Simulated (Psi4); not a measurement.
# CH5B (BH2Me): B3LYP/def2-QZVPPD (density fitting, sweep point 7)

Aim: the vertical ionisation energy of CH5B (BH2Me) at B3LYP/def2-QZVPPD (density fitting, sweep point 7), from 2 runs. The job is set up through a Python script.

The results are computed with Psi4 1.11.

## 1. The structure to begin with

CH5B has 7 atoms, charge 0, and is taken as a singlet. SMILES: `[H]B([H])C`. The coordinates come from a GFN2-xTB relaxation.

Bond lengths: B1–C4 1.565 Å, B1–H2 1.170 Å, B1–H3 1.170 Å, C4–H5 1.093 Å, C4–H6 1.087 Å, C4–H7 1.088 Å. Angles: B1–C4–H5 107.0°, B1–C4–H6 114.5°, B1–C4–H7 113.9°, H2–B1–C4 120.0°, H3–B1–C4 120.6°, H5–C4–H6 106.4°, H5–C4–H7 105.8°, H6–C4–H7 108.6°, H2–B1–H3 119.4°.

## 2. A single-point energy at B3LYP/def2-QZVPPD (density fitting, sweep point 7)

Contents of run.py:

```python
import psi4

psi4.set_memory('1600 MB')
psi4.set_num_threads(1)
psi4.set_output_file('run.log', False)

m = psi4.geometry("""
0 1
B      0.444840     0.781100     0.006260
H      1.614940     0.782320     0.008990
H     -0.129680     1.798100    -0.061390
C     -0.337160    -0.573970     0.039720
H     -0.405600    -0.929380    -0.991140
H     -1.358290    -0.496260     0.405500
H      0.170950    -1.361910     0.592050
units angstrom
symmetry c1
""")

psi4.set_options({
    'reference': 'rks',
    'puream': True,
    'scf_type': 'df',
    'dft_radial_points': 99,
    'dft_spherical_points': 590,
})

E = psi4.energy("b3lyp/def2-QZVPPD")
print('E =', round(E, 9))
for k, v in sorted(psi4.core.scalar_variables().items()):
    print(f'{k:45s} {v:18.10f}')
```

Run with:

```
$ python run.py
```

run.log:

```text
[...]
  Running in c1 symmetry.
[...]
  Nuclear repulsion =   31.931012594416508
[...]
  Multiplicity = 1
[...]
  Nalpha       = 8
  Nbeta        = 8
[...]
    Number of basis functions: 291
[...]
   @DF-RKS iter   1:   -65.65423802765947   -3.94079e-01   2.75917e-03 DIIS/ADIIS
[...]
   @DF-RKS iter   7:   -65.98051581983316   -9.17344e-08   1.81989e-07 DIIS
[...]
    Orbital Energies [Eh]
    ---------------------
    Doubly Occupied:
       1A    -10.149527     2A     -6.747749     3A     -0.705229
       4A     -0.490018     5A     -0.418868     6A     -0.406199
       7A     -0.338359     8A     -0.328873
[...]
  @DF-RKS Final Energy:   -65.98051581983316
   => Energetics <=
    Nuclear Repulsion Energy =             31.9310125944165080
    One-Electron Energy =                -150.0289614704385031
    Two-Electron Energy =                  61.3144063187017636
    DFT Exchange-Correlation Energy =      -9.1969732625129232
    Empirical Dispersion Energy =           0.0000000000000000
    VV10 Nonlocal Energy =                  0.0000000000000000
    Total Energy =                        -65.9805158198331583
[...]
 Multipole Moments:
 ------------------------------------------------------------------------------------
     Multipole            Electronic (a.u.)      Nuclear  (a.u.)        Total (a.u.)
 ------------------------------------------------------------------------------------
 L = 1.  Multiply by 2.5417464519 to convert [e a0] to [Debye]
 Dipole X            :          0.5184287           -0.6240675           -0.1056388
 Dipole Y            :          0.9409642           -1.1391485           -0.1981842
 Dipole Z            :          0.0921566           -0.1155367           -0.0233801
 Magnitude           :                                                    0.2257945
[...]
```

On the terminal:

```text
E = -65.98051582
CURRENT ENERGY                                    -65.9805158198
CURRENT REFERENCE ENERGY                          -65.9805158198
DD SOLVATION ENERGY                                 0.0000000000
DFT FUNCTIONAL TOTAL ENERGY                       -65.9805158198
DFT TOTAL ENERGY                                  -65.9805158198
DFT VV10 ENERGY                                     0.0000000000
DFT XC ENERGY                                      -9.1969732625
GRID ELECTRONS ALPHA                                7.9999999843
GRID ELECTRONS BETA                                 7.9999999843
GRID ELECTRONS TOTAL                               15.9999999686
NUCLEAR REPULSION ENERGY                           31.9310125944
ONE-ELECTRON ENERGY                              -150.0289614704
PCM POLARIZATION ENERGY                             0.0000000000
PE ENERGY                                           0.0000000000
SCF ITERATION ENERGY                              -65.9805158198
SCF ITERATIONS                                      7.0000000000
SCF TOTAL ENERGY                                  -65.9805158198
TWO-ELECTRON ENERGY                                61.3144063187
XC GRID RADIAL POINTS                              99.0000000000
XC GRID SPHERICAL POINTS                          590.0000000000
XC GRID TOTAL POINTS                           392804.0000000000
```

Run time: 33 s. Hardware: 1 thread of AMD EPYC 9R45 (Zen 5), shared host; peak memory 1.3 GiB.

## 3. The doublet cation

Contents of ch5b.py:

```python
import psi4

psi4.set_memory(1600000000)
psi4.set_num_threads(1)
psi4.core.set_output_file('ch5b.out', False)

m = psi4.geometry("""
1 2
B      0.444840     0.781100     0.006260
H      1.614940     0.782320     0.008990
H     -0.129680     1.798100    -0.061390
C     -0.337160    -0.573970     0.039720
H     -0.405600    -0.929380    -0.991140
H     -1.358290    -0.496260     0.405500
H      0.170950    -1.361910     0.592050
units angstrom
symmetry c1
""")

options = {'basis': 'def2-QZVPPD', 'reference': 'uks', 'puream': True, 'scf_type': 'df', 'dft_radial_points': 99, 'dft_spherical_points': 590, 'maxiter': 100}
psi4.set_options(options)

energy_value = psi4.energy("b3lyp", molecule=m)
print(f'total energy {energy_value:.8f} hartree = {energy_value * 27.211386:.5f} eV')
```

Run with:

```
$ python ch5b.py
```

ch5b.out:

```text
[...]
  Running in c1 symmetry.
[...]
  Nuclear repulsion =   31.931012594416508
[...]
  Multiplicity = 2
[...]
  Nalpha       = 8
  Nbeta        = 7
[...]
    Number of basis functions: 291
[...]
   @DF-UKS iter   1:   -65.30169030835657   -4.15317e-02   2.47220e-03 ADIIS/DIIS
[...]
   @DF-UKS iter   9:   -65.54607179926283   -2.33984e-07   5.64544e-07 DIIS
[...]
   @S^2 Observed:                7.554471621E-01
[...]
    Orbital Energies [Eh]
    ---------------------
    Alpha Occupied:
       1A    -10.427305     2A     -7.073774     3A     -0.983508
       4A     -0.811944     5A     -0.722767     6A     -0.667560
       7A     -0.651020     8A     -0.626135
    Alpha Virtual:
       9A     -0.327585    10A     -0.172440    11A     -0.136783
      12A     -0.132433    13A     -0.124903    14A     -0.105651
      15A     -0.101130    16A     -0.084017    17A     -0.079396
      18A     -0.061942    19A     -0.047852    20A     -0.045916
      21A     -0.034277    22A     -0.011228    23A      0.001501
      24A      0.008319    25A      0.013510    26A      0.020845
[...]
  @DF-UKS Final Energy:   -65.54607179926283
   => Energetics <=
    Nuclear Repulsion Energy =             31.9310125944165080
    One-Electron Energy =                -145.3937877753507735
    Two-Electron Energy =                  56.8289755728328885
    DFT Exchange-Correlation Energy =      -8.9122721911614438
    Empirical Dispersion Energy =           0.0000000000000000
    VV10 Nonlocal Energy =                  0.0000000000000000
    Total Energy =                        -65.5460717992628332
[...]
 Multipole Moments:
 ------------------------------------------------------------------------------------
     Multipole            Electronic (a.u.)      Nuclear  (a.u.)        Total (a.u.)
 ------------------------------------------------------------------------------------
 L = 1.  Multiply by 2.5417464519 to convert [e a0] to [Debye]
 Dipole X            :          0.8435746           -0.6240675            0.2195071
 Dipole Y            :          1.5527188           -1.1391485            0.4135703
 Dipole Z            :          0.1238350           -0.1155367            0.0082983
 Magnitude           :                                                    0.4682869
[...]
```

Standard output:

```text
total energy -65.54607180 hartree = -1783.59946 eV
```

Wall time 72 s (1 thread of AMD EPYC 9R45 (Zen 5), shared host); peak memory 1.3 GiB.

## 4. Summary of results

Level: B3LYP/def2-QZVPPD (density fitting, sweep point 7).

| quantity | value |
| --- | --- |
| singlet CH5B: total energy | -65.98052 Eh |
| singlet CH5B: dipole moment | 0.57 D |
| singlet CH5B: HOMO energy | -8.95 eV |
| singlet CH5B: LUMO energy | -1.55 eV |
| singlet CH5B: HOMO–LUMO gap | 7.40 eV |
| doublet cation: total energy | -65.54607 Eh |
| doublet cation: HOMO energy (highest over α and β) | -16.75 eV |
| doublet cation: LUMO energy (lowest over α and β) | -14.69 eV |
| doublet cation: ⟨S²⟩ | 0.755 |
| vertical ionisation energy (to the doublet cation) | 11.822 eV |

**Reading.** Removing an electron at fixed nuclei costs 11.82 eV (1141 kJ/mol). The negative HOMO energy of the first species, 8.95 eV, lies 2.87 eV below that difference.
